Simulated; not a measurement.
Trial structure: [water]+ (intended: bonds O1–H2, O1–H3), bond O1-H2 stretched by 0.9 A.

```xyz
3

O      0.2518     0.5524     0.0000
H     -1.2656    -0.5220     0.0000
H      1.0137    -0.0303     0.0000
```
Charge +1, spin multiplicity 2.

Level of theory: frozen-core CCSD(T)/def2-TZVP, unrestricted.

After 8 energy evaluations the energy has fallen by 78.3 kcal/mol and the intended bonds are there. Against the start: Newly counted as bonds: O1–H2 (1.86 → 1.01 Å). The end point (C2v): minimum.

Final geometry:
Distances (Å): O1–H2 1.005, O1–H3 1.005; angles (°): H2–O1–H3 109.5.

At the end point <S²> of the reference = 0.76. Bonds are judged by distance (1.2 times the sum of covalent radii, 1.32 for bridging hydrogen, 1.5 where pieces are held stiffly; atoms across a flat four-ring of two O, N, S or halogen bridges, and doubly bridged s-block atoms, are not joined).
